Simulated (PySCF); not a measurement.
Ligand series Pt(CO)3L. Isolated molecules, 0 K electronic values unless said otherwise. One relaxed conformer stands for each flexible species; it need not be the lowest. Multiplicities are imposed; where one is given, others were not computed. Strings in code marks are SMILES.

Level of theory: PySCF with TPSSh-D3(BJ)/def2-TZVP // TPSS-D3(BJ)/def2-SVP. All candidates: neutral, multiplicity 1. 

* **HOMO**: -6.48 eV
* **HOMO–LUMO gap**: 5.26 eV
* **dipole moment**: 4.60 D

Problem. Name which member has these values.
(A) `C#C`
(B) [Pt(CO)3(CNH)]
(C) `C=C`
(D) `N#N`

Solution. B, [Pt(CO)3(CNH)]. The others give `N#N`: -11.14 eV, 9.83 eV, 0.00 D; `C=C`: -7.15 eV, 6.78 eV, 0.00 D; `C#C`: -7.61 eV, 7.94 eV, 0.00 D
